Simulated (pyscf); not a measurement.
Single points on ωB97X-D3(BJ)/def2-SVP structures (PySCF, gas phase).

Q: PBE/def2-TZVP puts the barrier of HO–BH–OH + H• → •O–BH–OH + H₂ (hydrogen abstraction; doublet surface; H–O broken, H–H formed) at 43.9 kJ/mol and the reaction energy at +38.5 kJ/mol, from the separated reactants. What do B3LYP-D3(BJ)/def2-TZVP, PBE0-D3(BJ)/def2-TZVP, ωB97M-D3(BJ)/def2-TZVP give on the same structures?

A: B3LYP-D3(BJ): ΔE‡ = 47.6 kJ/mol, ΔE = +24.2 kJ/mol; PBE0-D3(BJ): ΔE‡ = 65.8 kJ/mol, ΔE = +45.8 kJ/mol; ωB97M-D3(BJ): ΔE‡ = 77.2 kJ/mol, ΔE = +43.5 kJ/mol. PBE's barrier lies under all of them, by 3.6 to 33.3 kJ/mol. Its reaction energy lies among theirs. •O–BH–OH lies 21.2 kJ/mol over its isomer [HO–B–OH]• (electronic energy, ωB97M-D3(BJ)/def2-TZVP). This is the saddle that the search found; another between the same sides may lie lower. The angle at the transferred H is 167°.
